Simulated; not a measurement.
Program: an electronic-structure code.

Input file:

```yaml
crystal:
  periodic: [false, false, false]
  atoms:
    - { symbol: O, position_ang: [-1.257606, 0.210677, -1.338569] }
    - { symbol: C, position_ang: [-0.204347, 0.578698, -0.693345] }
    - { symbol: Si, position_ang: [0.631994, -0.313209, 0.854728] }
    - { symbol: H, position_ang: [-1.738797, -0.610552, -1.06133] }
    - { symbol: H, position_ang: [0.206428, 1.497998, -1.121121] }
    - { symbol: H, position_ang: [0.59476, 0.75246, 1.89696] }
    - { symbol: H, position_ang: [2.000278, -0.617965, 0.346054] }
    - { symbol: H, position_ang: [-0.232719, -1.498107, 1.116613] }
total_charge: 1
basis:
  gaussian: { orbitals: "6-31G" }
hamiltonian:
  xc: b3lyp
  dispersion: d4
neb:
  order_check: false
  images: 7
  f_tol: 0.5
  max_iterations: 8
  final_atoms:
    - { symbol: O, position_ang: [-1.32486357, -0.21844808, -1.02855822] }
    - { symbol: C, position_ang: [-0.2764151, 0.39416432, -0.59585278] }
    - { symbol: Si, position_ang: [0.70492179, -0.33473606, 0.94189705] }
    - { symbol: H, position_ang: [-1.83460809, 0.13225874, -1.80530823] }
    - { symbol: H, position_ang: [0.02680975, 1.31239608, -1.11744191] }
    - { symbol: H, position_ang: [0.67192696, 0.8162968, 1.89333537] }
    - { symbol: H, position_ang: [2.06235127, -0.5470373, 0.35498555] }
    - { symbol: H, position_ang: [-0.030132, -1.55489449, 1.35693316] }
  initial_path: idpp
  relax_end_points: true
```

Run as:

```bash
$ dft run input.yaml --threads 1 --pin off --max-ram 2048MiB --backend cpu --events-out ev --progress --plain --runs-dir out
```

**Question.** What happens when this is run?

**Answer.** The program refused the input.

```
Error: invalid value for `basis.gaussian`: such a run doesn't read neb.relax_end_points; remove what it names
```

Time and hardware: the B3LYP-D4/6-31G path search behind this (8 atoms in its input) lasted 0.02 s of wall time on one thread of Arm Neoverse V2. The host was shared, and the program was a development build.
